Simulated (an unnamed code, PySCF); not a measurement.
Species: CH$_{3}$BF, net charge 0, doublet state. It need not be the lowest isomer of its formula. 
Geometry from a B3LYP-D3(BJ)/def2-TZVP (unnamed code) optimisation:
```xyz
6

B     -0.0270    -0.0751     0.5693
F      1.1647    -0.5005     0.2111
C     -1.0695     0.4853    -0.4436
H     -2.0969     0.3865    -0.0967
H     -0.9635     0.0231    -1.4307
H     -0.8695     1.5583    -0.5570
```
Charge 0, spin multiplicity 2.


Quantity: enthalpy of formation at 298 K (from the atomisation energy, B3LYP-D3(BJ)/def2-TZVP harmonic zero-point and thermal terms from PySCF, and the atoms' enthalpies of formation in the G2/97 table, which holds older values for B and Si; no spin-orbit terms, and no core term in the frozen-core levels), in kcal/mol. Correlated levels leave the core frozen unless marked. Open shells are spin-unrestricted. No spin-orbit coupling. Non-relativistic. The coupled-cluster limit lacks core correlation, which all-electron functionals hold. Basis-set limits of correlation are two-point, X^-3; Hartree-Fock from the larger set. The bracket is a focal-point correction in the basis named.

```
level                                                    program  enthalpy of formation at 298 K (kcal/mol)  minus last row
-------------------------------------------------  -------------  -----------------------------------------  --------------
SVWN5/def2-TZVPD                                         unnamed                                     -117.4           -80.3
BP86-D3(BJ)/def2-TZVPD                             PySCF + dftd3                                      -57.5           -20.4
TPSSh-D4/def2-TZVPD                                PySCF + dftd4                                      -43.3            -6.2
TPSSh/def2-TZVPD                                           PySCF                                      -41.5            -4.4
MN15/def2-TZVPD                                            PySCF                                      -44.6            -7.5
SCS-MP2/6-31G*                                           unnamed                                       -2.2            34.9
RI-MP2/CBS(cc-pVTZ,cc-pVQZ)+[CCSD(T)-MP2]/cc-pVTZ        unnamed                                      -37.1             0.0
```
